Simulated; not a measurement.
`N=C(F)Cl` + H₂O → `N=C(O)F` + HCl at 500 K and 1 bar (formal hydrolysis of a C–Cl bond).

Program: an electronic-structure code. Geometries: PBE0-D4/def2-TZVP. ΔE: electronic, gas phase. CBS: MP2 limit from def2 TZ/QZ plus the TZ coupled-cluster correction, frozen cores. This one scheme is used for every species. One conformer a species, not always the lowest.

```
   species  CCSD(T)/CBS energy (Eh)  H − E (kJ/mol)  S (J/(mol·K))
`N=C(F)Cl`               -652.89802            90.1          312.2
       H₂O                -76.37941            73.2          206.3
 `N=C(O)F`               -268.91127           128.8          304.6
       HCl               -460.38127            32.5          201.9
```

H − E and S are ideal-gas, rigid-rotor, harmonic terms from PBE0-D4/def2-TZVP, for one conformer and one mirror image of each species. 1 Eh = 2625.50 kJ/mol, R = 8.31446 J/(mol·K).

By hand: ΔE, ΔH, ΔS and ΔG.

ΔE = (-268.91127) + (-460.38127) − (-652.89802) − (-76.37941) = -0.01511 Eh = -39.7 kJ/mol. Δ(H − E) = 128.8 + 32.5 − 90.1 − 73.2 = -2.0, so ΔH = -41.7 kJ/mol. ΔS = 304.6 + 201.9 − 312.2 − 206.3 = -12.0 J/(mol·K). ΔG = -41.7 − 500 × (-12.0)/1000 = -35.7 kJ/mol.

By hand: the equilibrium constant, and the temperature at which ΔG would vanish if ΔH and ΔS stayed fixed.

log₁₀ K = −ΔG/(RT ln 10) = 3.7. ΔG = 0 at ΔH/ΔS = 3475 K, far beyond where these terms or the molecules hold.

The number of gas molecules stays the same, so ΔS is small and ΔH decides. A doubt of 5 kJ/mol in ΔE shifts log₁₀ K by 0.5 here. Other conformers and mirror images would add mixing entropy, several J/(mol·K) or more a flexible species. These are equilibria of isolated gas molecules and say nothing of rates. Largest T1 diagnostic: 0.013 (customary marks: 0.02 for closed shells, 0.045 for open ones).

Wall-clock times of runs on species here (2 to 6 atoms): PBE0-D4/def2-TZVP relaxation (4 runs), 0.65 to 16 s each; PBE0-D4/def2-TZVP vibrational analysis (4 runs), 0.8 to 40 s each. They ran on 2 threads of Arm Neoverse V2 (where recorded). Some hosts were shared, so the times are rough. The program was a development build.
